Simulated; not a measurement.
ZnGeN₂ (Pna2₁, No. 33) was calculated with PBEsol (plane waves, PAW).

Settings: plane-wave cutoff 500 eV, 8×6×8 k mesh (along the axes of the cell as run), gaussian smearing 0.02 eV, scalar-relativistic PAW data made under PBE.

Cell (relaxed at this level):

```cif
data_Ge4N8Zn4
_chemical_formula_sum 'Zn4 Ge4 N8'
_space_group_name_H-M_alt 'P 1'
_space_group_IT_number 1
_cell_length_a 5.44568
_cell_length_b 6.40942
_cell_length_c 5.18699
_cell_angle_alpha 90.000
_cell_angle_beta 90.000
_cell_angle_gamma 90.000
loop_
_space_group_symop_operation_xyz
  'x, y, z'
loop_
_atom_site_label
_atom_site_type_symbol
_atom_site_fract_x
_atom_site_fract_y
_atom_site_fract_z
_atom_site_occupancy
Zn1 Zn 0.58401 0.87536 0.99982 1
Zn2 Zn 0.41599 0.12464 0.49982 1
Zn3 Zn 0.91599 0.37536 0.49982 1
Zn4 Zn 0.08401 0.62464 0.99982 1
Ge1 Ge 0.07725 0.12545 0.00018 1
Ge2 Ge 0.92275 0.87455 0.50018 1
Ge3 Ge 0.42275 0.62545 0.50018 1
Ge4 Ge 0.57725 0.37455 0.00018 1
N1 N 0.59666 0.86108 0.39084 1
N2 N 0.40334 0.13892 0.89084 1
N3 N 0.90334 0.36108 0.89084 1
N4 N 0.09666 0.63892 0.39084 1
N5 N 0.56725 0.38859 0.36016 1
N6 N 0.43275 0.61141 0.86016 1
N7 N 0.93275 0.88859 0.86016 1
N8 N 0.06725 0.11141 0.36016 1
```

Q: What does this level give for the band gap?

A: 
- band gap = 1.82 eV (on the SCF k mesh)

Spin–orbit coupling is not included.

The computed numbers hold no vibrational or temperature effects.
